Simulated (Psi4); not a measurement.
# singlet C2H5Mg+ at 4 levels

Aim: a comparison of 4 runs (BLYP/def2-SVPD, SVWN5/def2-SVPD, TPSS/def2-SVPD, revPBE/def2-SVPD) of singlet C2H5Mg+. 

The results are computed with Psi4 1.11.

1 further run of the same task is left out (set aside as unsound or not needed).

## Step 1: The system as given

C2H5Mg+: 8 atoms, total charge +1, spin state singlet. SMILES of the parent species: `C[CH2][Mg]`. The shape is that of a PBE0-D4/def2-TZVP optimisation. That shape belongs to the parent species and isn't relaxed for this state.

Bond lengths: C1–C2 1.523 Å, C2–Mg3 2.144 Å, C1–H4 1.098 Å, C1–H5 1.094 Å, C1–H6 1.094 Å, C2–H7 1.097 Å, C2–H8 1.096 Å. Some angles: C1–C2–Mg3 115.2°, C1–C2–H7 111.1°, C1–C2–H8 111.1°, Mg3–C2–H7 106.2°, Mg3–C2–H8 106.2°, C2–C1–H4 112.4°, C2–C1–H5 112.1°, C2–C1–H6 112.1°, H7–C2–H8 106.5°, H4–C1–H5 106.6°.

## Step 2: Energy and forces at BLYP/def2-SVPD (run 1)

Contents of calc.inp:

```
memory 1.6 GB

molecule geom {
  1 1
  C     -0.504000     0.584100    -0.268400
  C      0.312100    -0.638400     0.131900
  Mg     2.136000    -0.216800     1.176100
  H     -1.426400     0.315800    -0.799200
  H      0.054600     1.252400    -0.931000
  H     -0.804700     1.179700     0.599100
  H      0.592000    -1.230700    -0.747400
  H     -0.267500    -1.303400     0.783000
  units angstrom
  symmetry c1
}

set {
  puream               true
  e_convergence        1e-09
  d_convergence        1e-08
  scf_type             pk
  dft_radial_points    99
  dft_spherical_points 590
}

E, wfn = gradient("blyp/def2-SVPD", return_wfn=True)
oeprop(wfn, "WIBERG_LOWDIN_INDICES", "MULLIKEN_CHARGES", "DIPOLE", title="BLYP")
print_variables()
```

Started as:

```console
$ psi4 -n 1 calc.inp calc.out
```

calc.out:

```text
[...]
  Running in c1 symmetry.
[...]
  Nuclear repulsion =   76.807664808408987
[...]
  Multiplicity = 1
[...]
  Nalpha       = 14
  Nbeta        = 14
[...]
    Number of basis functions: 101
[...]
   @RKS iter   1:  -278.19177243296508    3.25472e-01   1.01745e-02 DIIS/ADIIS
[...]
   @RKS iter  13:  -278.84837740005213   -3.01270e-12   3.74884e-09 DIIS
[...]
    Orbital Energies [Eh]
    ---------------------
    Doubly Occupied:
       1A    -46.567292     2A    -10.115040     3A    -10.079873
       4A     -3.206192     5A     -2.007370     6A     -2.007236
       7A     -2.004560     8A     -0.836496     9A     -0.703297
      10A     -0.557572    11A     -0.530763    12A     -0.497759
      13A     -0.466308    14A     -0.416605
[...]
  @RKS Final Energy:  -278.84837740005213
   => Energetics <=
    Nuclear Repulsion Energy =             76.8076648084089868
    One-Electron Energy =                -530.6338894892338658
    Two-Electron Energy =                 203.8316357969464434
    DFT Exchange-Correlation Energy =     -28.8537885161736476
    Empirical Dispersion Energy =           0.0000000000000000
    VV10 Nonlocal Energy =                  0.0000000000000000
    Total Energy =                       -278.8483774000521294
[...]
  -Total Gradient:
     Atom            X                  Y                   Z
    ------   -----------------  -----------------  -----------------
       1       -0.012598115947    -0.009236849036    -0.007524598603
       2        0.015450268851     0.000274563689     0.008764046945
       3        0.000440413389     0.001358954747     0.000310301765
       4        0.005867155746     0.007982618334     0.003671843429
       5       -0.002653960168    -0.004202368990     0.006531032483
       6        0.004357711545    -0.003609447603    -0.005939651645
       7       -0.009574235447     0.003349204375     0.004446063090
       8       -0.001299972092     0.004083889067    -0.010265033336
[...]
 Multipole Moments:
 ------------------------------------------------------------------------------------
     Multipole            Electronic (a.u.)      Nuclear  (a.u.)        Total (a.u.)
 ------------------------------------------------------------------------------------
 L = 1.  Multiply by 2.5417464519 to convert [e a0] to [Debye]
 Dipole X            :          7.8581727           -5.8789063            1.9792664
 Dipole Y            :         -0.7374329            0.6971001           -0.0403328
 Dipole Z            :          4.3779007           -3.2684282            1.1094726
 Magnitude           :                                                    2.2693725
[...]
  Mulliken Charges: (a.u.)
   Center  Symbol    Alpha    Beta     Spin     Total
       1     C     2.60903  2.60903  0.00000  0.78193
       2     C     3.05762  3.05762  0.00000 -0.11525
       3    MG     5.54939  5.54939  0.00000  0.90123
       4     H     0.54073  0.54073  0.00000 -0.08146
       5     H     0.57906  0.57906  0.00000 -0.15811
       6     H     0.57904  0.57904  0.00000 -0.15807
       7     H     0.54246  0.54246  0.00000 -0.08491
       8     H     0.54268  0.54268  0.00000 -0.08536
   Total alpha = 14.00000, Total beta = 14.00000, Total charge =  1.00000
[...]
```

Run time: 21 s. Hardware: 1 thread of Intel Xeon 6975P-C (Granite Rapids), shared host; peak memory 0.75 GiB.

## Step 3: Energy and gradient at SVWN5/def2-SVPD (run 2)

Contents of job.inp:

```
memory 1.6 GB

molecule {
  1 1
  C     -0.504000     0.584100    -0.268400
  C      0.312100    -0.638400     0.131900
  Mg     2.136000    -0.216800     1.176100
  H     -1.426400     0.315800    -0.799200
  H      0.054600     1.252400    -0.931000
  H     -0.804700     1.179700     0.599100
  H      0.592000    -1.230700    -0.747400
  H     -0.267500    -1.303400     0.783000
  units angstrom
  symmetry c1
  no_reorient
  no_com
}

set {
  basis                def2-SVPD
  reference            rks
  puream               true
  e_convergence        1e-09
  d_convergence        1e-08
  scf_type             pk
  dft_radial_points    99
  dft_spherical_points 590
}

result, w = gradient("scf", dft_functional={"name": "SVWN5", "x_functionals": {"LDA_X": {}}, "c_functionals": {"LDA_C_VWN": {}}}, return_wfn=True)
print_variables()
```

Started as:

```console
$ psi4 job.inp job.out -n 1
```

job.out:

```text
[...]
  Running in c1 symmetry.
[...]
  Nuclear repulsion =   76.807664808408987
[...]
  Multiplicity = 1
[...]
  Nalpha       = 14
  Nbeta        = 14
[...]
    Number of basis functions: 101
[...]
   @RKS iter   1:  -276.53564668909991    3.73569e-01   1.02179e-02 ADIIS/DIIS
[...]
   @RKS iter  13:  -277.18273192375909   -6.02540e-12   2.39027e-09 DIIS
[...]
    Orbital Energies [Eh]
    ---------------------
    Doubly Occupied:
       1A    -46.264043     2A     -9.979899     3A     -9.940225
       4A     -3.188387     5A     -2.007069     6A     -2.006930
       7A     -2.004273     8A     -0.839167     9A     -0.704048
      10A     -0.562336    11A     -0.536961    12A     -0.504645
      13A     -0.466773    14A     -0.421955
[...]
  @RKS Final Energy:  -277.18273192375909
   => Energetics <=
    Nuclear Repulsion Energy =             76.8076648084089868
    One-Electron Energy =                -530.6233047715959401
    Two-Electron Energy =                 203.7741814978728314
    DFT Exchange-Correlation Energy =     -27.1412734584449424
    Empirical Dispersion Energy =           0.0000000000000000
    VV10 Nonlocal Energy =                  0.0000000000000000
    Total Energy =                       -277.1827319237590928
[...]
 Multipole Moments:
 ------------------------------------------------------------------------------------
     Multipole            Electronic (a.u.)      Nuclear  (a.u.)        Total (a.u.)
 ------------------------------------------------------------------------------------
 L = 1.  Multiply by 2.5417464519 to convert [e a0] to [Debye]
 Dipole X            :        -39.0742771           42.7618566            3.6875795
 Dipole Y            :          4.9021784           -5.1279608           -0.2257824
 Dipole Z            :        -21.0169662           23.0522021            2.0352359
 Magnitude           :                                                    4.2179860
[...]
  -Total Gradient:
     Atom            X                  Y                   Z
    ------   -----------------  -----------------  -----------------
       1       -0.021968975316     0.004669915798    -0.012126903855
       2        0.014940403569    -0.015367495789     0.007737032978
       3        0.007761389732     0.002553085891     0.004478056875
       4        0.007169760270     0.007885311145     0.004398929955
       5       -0.003293443890    -0.005165441050     0.007532224583
       6        0.004916459388    -0.004470793770    -0.007072699087
       7       -0.009758733185     0.004507438920     0.006400066741
       8        0.000223785631     0.005388452513    -0.011351934045
[...]
```

Wall time 16 s (1 thread of Intel Xeon 6975P-C (Granite Rapids), shared host); peak memory 0.74 GiB.

Run 3 isn't shown in full; the table further down has it.

## Step 4: The energy at revPBE/def2-SVPD (run 4)

Contents of calc.in:

```
memory 1.6 GB

molecule {
  1 1
  C     -0.504000     0.584100    -0.268400
  C      0.312100    -0.638400     0.131900
  Mg     2.136000    -0.216800     1.176100
  H     -1.426400     0.315800    -0.799200
  H      0.054600     1.252400    -0.931000
  H     -0.804700     1.179700     0.599100
  H      0.592000    -1.230700    -0.747400
  H     -0.267500    -1.303400     0.783000
  units angstrom
  symmetry c1
  no_reorient
  no_com
}

set globals {
  basis def2-SVPD
  puream true
  e_convergence 1e-09
  d_convergence 1e-08
  scf_type pk
  dft_radial_points 99
  dft_spherical_points 590
}

e, wfn = energy("revpbe", return_wfn=True)
oeprop(wfn, "QUADRUPOLE", "MULLIKEN_CHARGES", "DIPOLE", title="REVPBE")
```

Started as:

```console
$ psi4 -n 1 calc.in calc.out
```

calc.out:

```text
[...]
  Running in c1 symmetry.
[...]
  Nuclear repulsion =   76.807664808408987
[...]
  Multiplicity = 1
[...]
  Nalpha       = 14
  Nbeta        = 14
[...]
    Number of basis functions: 101
[...]
   @RKS iter   1:  -278.24639374178497    2.60681e-01   9.51726e-03 DIIS/ADIIS
[...]
   @RKS iter  13:  -278.82646823098622   -4.77485e-12   1.88306e-09 DIIS
[...]
    Orbital Energies [Eh]
    ---------------------
    Doubly Occupied:
       1A    -46.527498     2A    -10.097341     3A    -10.061029
       4A     -3.216203     5A     -2.005646     6A     -2.005496
       7A     -2.002218     8A     -0.840456     9A     -0.705289
      10A     -0.557087    11A     -0.530615    12A     -0.497395
      13A     -0.464928    14A     -0.414474
[...]
  @RKS Final Energy:  -278.82646823098622
   => Energetics <=
    Nuclear Repulsion Energy =             76.8076648084089868
    One-Electron Energy =                -530.6970934951411891
    Two-Electron Energy =                 203.9008034325373444
    DFT Exchange-Correlation Energy =     -28.8378429767913111
    Empirical Dispersion Energy =           0.0000000000000000
    VV10 Nonlocal Energy =                  0.0000000000000000
    Total Energy =                       -278.8264682309862224
[...]
 Multipole Moments:
 ------------------------------------------------------------------------------------
     Multipole            Electronic (a.u.)      Nuclear  (a.u.)        Total (a.u.)
 ------------------------------------------------------------------------------------
 L = 1.  Multiply by 2.5417464519 to convert [e a0] to [Debye]
 Dipole X            :        -38.9810468           42.7618566            3.7808098
 Dipole Y            :          4.9035194           -5.1279608           -0.2244414
 Dipole Z            :        -20.9645431           23.0522021            2.0876590
 Magnitude           :                                                    4.3247216
 L = 2.  Multiply by 1.3450342976 to convert [e a0^2] to [Debye ang]
 Quadrupole XX       :       -209.6674536          214.1412127            4.4737591
 Quadrupole XY       :         35.3958853          -36.5323482           -1.1364629
[...]
  Mulliken Charges: (a.u.)
   Center  Symbol    Alpha    Beta     Spin     Total
       1     C     2.82165  2.82165  0.00000  0.35670
       2     C     3.24373  3.24373  0.00000 -0.48746
       3    MG     5.51430  5.51430  0.00000  0.97140
       4     H     0.47366  0.47366  0.00000  0.05268
       5     H     0.50653  0.50653  0.00000 -0.01306
       6     H     0.50651  0.50651  0.00000 -0.01302
       7     H     0.46671  0.46671  0.00000  0.06659
       8     H     0.46692  0.46692  0.00000  0.06616
   Total alpha = 14.00000, Total beta = 14.00000, Total charge =  1.00000
[...]
```

Wall time 20 s (1 thread of Intel Xeon 6975P-C (Granite Rapids), shared host); peak memory 0.73 GiB.

## Step 5: All runs side by side

| run | level | task | energy (Eh) | HOMO energy (eV) | LUMO energy (eV) | HOMO–LUMO gap (eV) | wall time |
| --- | --- | --- | --- | --- | --- | --- | --- |
| 1 | BLYP/def2-SVPD | gradient | -278.848377 | -11.34 | -9.03 | 2.31 | 21 s |
| 2 | SVWN5/def2-SVPD | gradient | -277.182732 | -11.48 | -9.13 | 2.35 | 16 s |
| 3 | TPSS/def2-SVPD | gradient | -278.927547 | -11.29 | -8.80 | 2.49 | 47 s |
| 4 | revPBE/def2-SVPD | energy | -278.826468 | -11.28 | -8.92 | 2.36 | 20 s |

## Step 6: Results

| quantity | value |
| --- | --- |
| run 4: total energy | -278.82647 Eh |
| run 4: HOMO energy | -11.28 eV |
| run 4: LUMO energy | -8.92 eV |
| run 4: HOMO–LUMO gap | 2.36 eV |

The HOMO–LUMO gap runs from 2.31 eV (BLYP/def2-SVPD) to 2.49 eV (TPSS/def2-SVPD). Totals of different functionals can't be ranked against each other. All runs together took 1.7 min, the longest 47 s.
